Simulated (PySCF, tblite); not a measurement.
# C4H9N: changes of charge

Wanted: changes of charge for C4H9N (`C=C(C)CN`).

Programs: tblite 0.8.0 and PySCF 2.14.0, with routines of our own; each step states its level. All values are computed. Atoms count from 0.

### 1 The system as given

14 atoms, charge 0, multiplicity 1; geometry from: start built from the parent or by distance geometry.

### 2 Optimising the geometry with GFN2-xTB

The job: settings as JSON, then the geometry in Å.

```
{"job": {"kind": "relax", "xc": "GFN2-xTB", "basis": "xTB"}, "charge": 0, "multiplicity": 1}
C     -0.881200     1.393200    -0.637500
C     -0.448100     0.211400    -0.251300
C     -1.315000    -0.794900     0.469400
C      0.980000    -0.215400    -0.494200
N      1.686900    -0.420700     0.795700
H     -1.937700     1.697100    -0.467800
H     -0.257400     2.118900    -1.153300
H     -2.352500    -0.417100     0.543500
H     -0.970700    -0.990400     1.482300
H     -1.361600    -1.735600    -0.080100
H      0.978700    -1.173100    -1.044900
H      1.512600     0.500500    -1.080500
H      1.695600     0.475300     1.297200
H      2.668800    -0.650000     0.577200
```

The run is started by

```bash
> OMP_NUM_THREADS=1 python redox_run.py task.json out
```

One launch serves the whole session: the jobs run in the order shown.

What it wrote:

```text
step      E/eV     max force
  0    -436.07021    1.242
  1    -436.12284    0.886
  2    -436.13653    0.358
  3    -436.14473    0.287
  4    -436.15401    0.181
  5    -436.15675    0.148
  6    -436.15972    0.147
  7    -436.16179    0.155
  8    -436.16329    0.091
  9    -436.16391    0.071
 10    -436.16431    0.053
 11    -436.16474    0.059
 12    -436.16530    0.063
 13    -436.16599    0.075
 14    -436.16681    0.073
 15    -436.16764    0.080
 16    -436.16837    0.074
 17    -436.16897    0.066
 18    -436.16946    0.060
 19    -436.16983    0.047
 20    -436.17007    0.047
 21    -436.17021    0.026
 22    -436.17033    0.027
 23    -436.17044    0.027
 24    -436.17055    0.031
 25    -436.17064    0.022
 26    -436.17073    0.024
 27    -436.17082    0.030
 28    -436.17095    0.034
 29    -436.17110    0.040
 30    -436.17130    0.041
 31    -436.17153    0.041
 32    -436.17176    0.040
 33    -436.17195    0.033
 34    -436.17208    0.030
 35    -436.17221    0.029
 36    -436.17238    0.040
 37    -436.17258    0.041
 38    -436.17277    0.032
 39    -436.17294    0.035
 40    -436.17314    0.045
 41    -436.17340    0.049
 42    -436.17371    0.049
 43    -436.17394    0.033
 44    -436.17407    0.025
 45    -436.17418    0.033
 46    -436.17430    0.036
 47    -436.17441    0.031
 48    -436.17447    0.022
 49    -436.17452    0.018
 50    -436.17455    0.017
 51    -436.17458    0.013
 52    -436.17460    0.009
```

The steps of the relaxation: (not every step is listed)

```tsv
step	energy from step 0 (eV)	largest force (eV/Å)
0	0.0000	1.2419
1	-0.0526	0.8862
2	-0.0663	0.3580
3	-0.0745	0.2871
4	-0.0838	0.1808
5	-0.0865	0.1482
6	-0.0895	0.1472
7	-0.0916	0.1551
8	-0.0931	0.0914
11	-0.0945	0.0595
14	-0.0966	0.0735
17	-0.0988	0.0663
20	-0.0999	0.0474
23	-0.1002	0.0267
26	-0.1005	0.0242
29	-0.1009	0.0401
32	-0.1016	0.0403
35	-0.1020	0.0293
38	-0.1026	0.0323
41	-0.1032	0.0487
44	-0.1039	0.0253
47	-0.1042	0.0312
48	-0.1043	0.0220
49	-0.1043	0.0175
50	-0.1043	0.0170
51	-0.1044	0.0130
52	-0.1044	0.0094
```

Distances of close pairs at the start and the end, largest changes first:

```tsv
bond	before (Å)	after (Å)	change (Å)
C0–H5	1.112	1.077	-0.035
C3–H11	1.068	1.103	+0.035
C3–N4	1.485	1.460	-0.025
C2–H7	1.107	1.086	-0.020
N4–H13	1.032	1.014	-0.018
C1–C2	1.511	1.496	-0.016
N4–H12	1.027	1.015	-0.012
C0–H6	1.087	1.078	-0.010
```

The end geometry stands in the next job.

### 3 Vibrational analysis with GFN2-xTB

The job: settings as JSON, then the geometry in Å.

```
{"job": {"kind": "ir", "xc": "GFN2-xTB", "basis": "xTB"}, "charge": 0, "multiplicity": 1}
C     -0.910798     1.387343    -0.679721
C     -0.450742     0.218511    -0.265822
C     -1.289199    -0.780205     0.466627
C      0.980314    -0.199990    -0.481291
N      1.628341    -0.410961     0.810104
H     -1.934255     1.682564    -0.520314
H     -0.289510     2.094843    -1.203652
H     -2.258306    -0.365658     0.729717
H     -0.766679    -1.094111     1.367606
H     -1.440917    -1.663415    -0.153168
H      0.998730    -1.158713    -1.010977
H      1.493990     0.547442    -1.108320
H      1.652867     0.461427     1.328761
H      2.584807    -0.720021     0.676116
```

What it wrote:

```text
mode    cm-1     km/mol
  1      75.4      2.39
  2     140.5      0.08
  3     236.4      4.74
  4     263.2     50.78
  5     393.2      3.73
  6     416.1      0.83
  7     534.5      1.34
  8     710.0      2.36
  9     841.9      4.09
 10     888.4     34.97
 11     898.7     49.85
 12     961.9      3.25
 13     979.0     77.59
 14    1037.5      4.27
 15    1058.0     26.27
 16    1093.2     11.10
 17    1133.9      3.43
 18    1242.4      6.25
 19    1287.4     21.37
 20    1349.9      8.35
 21    1391.7      6.63
 22    1425.1      5.61
 23    1468.5      4.46
 24    1475.1      3.77
 25    1486.6      4.28
 26    1562.5     27.34
 27    1736.7     22.26
 28    2831.5    106.67
 29    2936.9     42.96
 30    3005.7     31.12
 31    3036.7     11.29
 32    3049.4     32.38
 33    3097.7     26.19
 34    3120.6     57.86
 35    3383.8     10.68
 36    3417.1     12.73
ZPE 322.795  H(298)-E 342.625  G(298)-E 245.465 kJ/mol  S 325.88 J/(mol K)
```

Hardware: 1 thread of Arm Neoverse V1, shared host.

The strongest bands and the atoms that carry them (share of the mass-weighted mode):

```tsv
cm⁻¹	km/mol	atoms
263	50.8	H13 46 %, H12 34 %
888	35.0	H12 23 %, H10 15 %, H6 14 %, H11 12 %
899	49.9	H5 36 %, H6 22 %, C0 17 %
979	77.6	H13 19 %, C2 14 %
2832	106.7	H11 92 %
2937	43.0	H10 92 %
3049	32.4	H7 91 %
3121	57.9	H5 58 %, H6 32 %
```

### 4 Relaxing the molecule at PBE0-D3(BJ)/def2-SVP

Settings changed since step 3:

```diff
@@ -1,2 +1,2 @@
-{"job": {"kind": "ir", "xc": "GFN2-xTB", "basis": "xTB"}, "charge": 0, "multiplicity": 1}
+{"job": {"xc": "PBE0", "basis": "def2-SVP", "d3": "d3bj", "grid": 1, "kind": "geom"}, "charge": 0, "multiplicity": 1}
 C     -0.910798     1.387343    -0.679721
```

What it wrote:

```text
step   0  E = -212.16289193  max force = 0.016538
step   1  E = -212.16442059  max force = 0.002096
step   2  E = -212.16445674  max force = 0.000169
step   3  E = -212.16446790  max force = 0.000306
optimisation converged
```

Wall time 16 s (1 thread of Arm Neoverse V1, shared host); peak memory 0.48 GiB.

Step by step:

```tsv
step	energy from step 0 (eV)	largest force component (eV/Å)
0	0.0000	0.8504
1	-0.0416	0.1078
2	-0.0426	0.0087
3	-0.0429	0.0157
```

Close pairs (by a distance rule), those that changed most:

```tsv
bond	before (Å)	after (Å)	change (Å)
C0–H5	1.077	1.094	+0.017
C0–H6	1.078	1.094	+0.017
C0–C1	1.323	1.338	+0.015
C2–H9	1.090	1.104	+0.014
C2–H8	1.088	1.100	+0.013
C2–H7	1.086	1.099	+0.012
C3–H10	1.095	1.105	+0.010
C3–N4	1.460	1.452	-0.008
```

The next job starts from the end point, and lists it.

```tsv
at the end point	value
point group (found at 0.08 Å tolerance)	C1
rotational constants (GHz, main isotopes)	7.499, 3.891, 2.914
dipole moment (D)	1.21
```

### 5 Harmonic vibrations (C4H9N): PBE0-D3(BJ)/def2-SVP

The job: settings as JSON, then the geometry in Å.

```
{"job": {"xc": "PBE0", "basis": "def2-SVP", "d3": "d3bj", "grid": 2, "kind": "hessian"}, "charge": 0, "multiplicity": 1}
C     -0.932977     1.405911    -0.659610
C     -0.460246     0.227650    -0.237691
C     -1.292852    -0.769468     0.508338
C      0.973089    -0.169360    -0.488469
N      1.661109    -0.456137     0.758059
H     -1.972695     1.700134    -0.490039
H     -0.294155     2.113243    -1.196933
H     -2.292971    -0.379203     0.741916
H     -0.783831    -1.059738     1.439723
H     -1.409945    -1.693410    -0.083714
H      0.974705    -1.096497    -1.090209
H      1.453411     0.609952    -1.115078
H      1.794303     0.402804     1.288304
H      2.586033    -0.839115     0.579562
```

What it wrote:

```text
coarse grid: 10992 points
cycle   1  E = -212.0946832681  dE =  3.289e-01  |g| = 4.022e-01  |ddm| = 3.623e+00
cycle   2  E = -212.0906634530  dE =  4.020e-03  |g| = 4.366e-01  |ddm| = 8.856e-01
cycle   3  E = -212.1371840012  dE = -4.652e-02  |g| = 3.908e-02  |ddm| = 4.727e-01
cycle   4  E = -212.1374172963  dE = -2.333e-04  |g| = 2.071e-02  |ddm| = 5.571e-02
cycle   5  E = -212.1375147697  dE = -9.747e-05  |g| = 5.203e-03  |ddm| = 2.386e-02
cycle   6  E = -212.1375201192  dE = -5.349e-06  |g| = 2.634e-03  |ddm| = 7.291e-03
final grid: 104176 points
cycle   7  E = -212.1644548076  dE = -2.171e-05  |g| = 7.746e-03  |ddm| = 2.556e-02
cycle   8  E = -212.1644475098  dE =  7.298e-06  |g| = 9.595e-03  |ddm| = 1.608e-02
cycle   9  E = -212.1644695294  dE = -2.202e-05  |g| = 1.267e-03  |ddm| = 8.936e-03
cycle  10  E = -212.1644699495  dE = -4.201e-07  |g| = 1.914e-04  |ddm| = 1.385e-03
cycle  11  E = -212.1644699570  dE = -7.514e-09  |g| = 8.339e-05  |ddm| = 2.537e-04
cycle  12  E = -212.1644699586  dE = -1.586e-09  |g| = 1.364e-05  |ddm| = 9.439e-05
cycle  13  E = -212.1644699586  dE = -4.320e-11  |g| = 1.566e-06  |ddm| = 1.882e-05
converged SCF energy = -212.1644699586

mode    cm-1
  1      94.5
  2     181.8
  3     254.3
  4     287.8
  5     414.1
  6     425.7
  7     563.4
  8     726.8
  9     801.2
 10     854.4
 11     924.2
 12     937.8
 13     971.7
 14    1045.0
 15    1053.2
 16    1116.3
 17    1175.0
 18    1293.5
 19    1318.2
 20    1381.0
 21    1410.8
 22    1428.9
 23    1439.0
 24    1464.4
 25    1476.8
 26    1632.3
 27    1752.7
 28    2987.9
 29    3048.2
 30    3063.6
 31    3133.6
 32    3156.5
 33    3173.8
 34    3256.0
 35    3543.5
 36    3632.4
ZPE 331.486  H(298)-E 350.758  G(298)-E 254.835 kJ/mol  S 321.73 J/(mol K)
```

It took 3.4 min on 1 thread of Arm Neoverse V1, shared host; peak memory 1.6 GiB.

Zero-point energy 331.49 kJ/mol (xTB gave 322.80).

### 6 Single point (C₄H₉N): wB97X-D3(BJ)/ma-def2-TZVP

Geometry: PBE0-D3(BJ)/def2-SVP.

Settings changed since step 5:

```diff
@@ -1,2 +1,2 @@
-{"job": {"xc": "PBE0", "basis": "def2-SVP", "d3": "d3bj", "grid": 2, "kind": "hessian"}, "charge": 0, "multiplicity": 1}
+{"job": {"kind": "sp", "xc": "wB97X", "basis": "ma-def2-TZVP", "d3": "d3bj", "grid": 2}, "charge": 0, "multiplicity": 1}
 C     -0.932977     1.405911    -0.659610
```

What it wrote:

```text
coarse grid: 10992 points
cycle   1  E = -212.7467267303  dE =  5.528e-01  |g| = 3.293e-01  |ddm| = 2.610e+00
cycle   2  E = -212.7660741135  dE = -1.935e-02  |g| = 2.260e-01  |ddm| = 8.364e-01
cycle   3  E = -212.7758057794  dE = -9.732e-03  |g| = 4.364e-02  |ddm| = 2.234e-01
cycle   4  E = -212.7762593753  dE = -4.536e-04  |g| = 1.269e-02  |ddm| = 8.521e-02
cycle   5  E = -212.7763019989  dE = -4.262e-05  |g| = 3.627e-03  |ddm| = 2.677e-02
cycle   6  E = -212.7763062951  dE = -4.296e-06  |g| = 7.254e-04  |ddm| = 8.441e-03
final grid: 104176 points
cycle   7  E = -212.7584856806  dE = -4.521e-05  |g| = 2.731e-03  |ddm| = 6.301e-02
cycle   8  E = -212.7584868859  dE = -1.205e-06  |g| = 1.742e-03  |ddm| = 7.910e-03
cycle   9  E = -212.7584875522  dE = -6.663e-07  |g| = 3.320e-04  |ddm| = 1.907e-03
cycle  10  E = -212.7584875779  dE = -2.566e-08  |g| = 1.775e-04  |ddm| = 7.710e-04
cycle  11  E = -212.7584875856  dE = -7.775e-09  |g| = 2.569e-05  |ddm| = 2.129e-04
converged SCF energy = -212.7584875856
```

Wall time 15 s (1 thread of Arm Neoverse V1, shared host); peak memory 0.76 GiB.

The fields below are evaluated on a grid from the run's orbitals.

Frontier orbitals at wB97X/ma-def2-TZVP, with the share of their density that lies nearest to each atom:

```tsv
orbital	energy (eV)	lies on
HOMO	-9.52	C0, C1 about 33 % each; N4 6 %
LUMO	1.09	H11, H13 about 19 % each; H12 15 %; H6, H10 about 12 % each
```

ELF in a plane through or near 7 of the atoms.

Ten even steps from '0' (0.00) to '9' (1.00):
```
0000000000000000000000000000
0000000000000000000000000000
0000000000000000000000000000
0000000000000079971000000000
0000000000000199993000000000
0000000014730099994233100000
0000000015872059976899710000
0000000002774125158999930000
0000012112455558847999810000
0000588767856822431010000000
0001799973864556741100000000
0000699987851057469998400000
0000256678840164449999700000
0000000257600699758998400000
0000000034100687523453000000
0000000000000242100000000000
0000000000000000000000000000
0000000000000000000000000000
0000000000000000000000000000
0000000000000000000000000000
```
The map spans 10.7 Å across and 9.8 Å up, centred on the molecule. Atoms in the plane (x, y in Å): C0 (1.3, 1.3), C1 (0.5, 0.2), C2 (1.0, -1.2), H5 (2.3, 1.2), H6 (0.9, 2.3), H7 (2.1, -1.2), H13 (-2.7, -0.4).

log10 of the density (e/Å³) in the same plane.

Ten even steps from '0' (-4.0) to '9' (1.3):
```
0000000000000000000000000000
0000000000000001110000000000
0000000000000122221100000000
0000000001112344443321000000
0000000112233456654432100000
0000001233444467876544320000
0000012344555567777664421000
0001223455666567897775431000
0001234556677677877765431000
0012456677777789766554321000
0012467788877777765543320000
0012456778765667877764321000
0002345666655578987764321000
0001233445444577776654320000
0000122333334566655543210000
0000001122223344443322100000
0000000001111233322210000000
0000000000000011110000000000
0000000000000000000000000000
0000000000000000000000000000
```
The map spans 10.7 Å across and 9.8 Å up, centred on the molecule. Atoms in the plane (x, y in Å): C0 (1.3, 1.3), C1 (0.5, 0.2), C2 (1.0, -1.2), H5 (2.3, 1.2), H6 (0.9, 2.3), H7 (2.1, -1.2), H13 (-2.7, -0.4).

On the surface of density 0.002 e/bohr³ the electrostatic potential runs from -1.39 V near N4 to 1.39 V near H13.

### 7 Single point (C₄H₉N+ (doublet)): wB97X-D3(BJ)/ma-def2-TZVP

Geometry: PBE0-D3(BJ)/def2-SVP, that of another charge or spin state.

Settings changed since step 6:

```diff
@@ -1,2 +1,2 @@
-{"job": {"kind": "sp", "xc": "wB97X", "basis": "ma-def2-TZVP", "d3": "d3bj", "grid": 2}, "charge": 0, "multiplicity": 1}
+{"job": {"kind": "sp", "xc": "wB97X", "basis": "ma-def2-TZVP", "d3": "d3bj", "grid": 2}, "charge": 1, "multiplicity": 2}
 C     -0.932977     1.405911    -0.659610
```

What it wrote:

```text
final grid: 104176 points
cycle   1  E = -212.4143822131  dE = -3.839e-10  |g| = 6.803e-06  |ddm| = 2.652e-05
converged SCF energy = -212.4143822131
```

Run time: 100 s. Hardware: 1 thread of Arm Neoverse V1, shared host; peak memory 0.82 GiB.

[end of part 1 of 3]
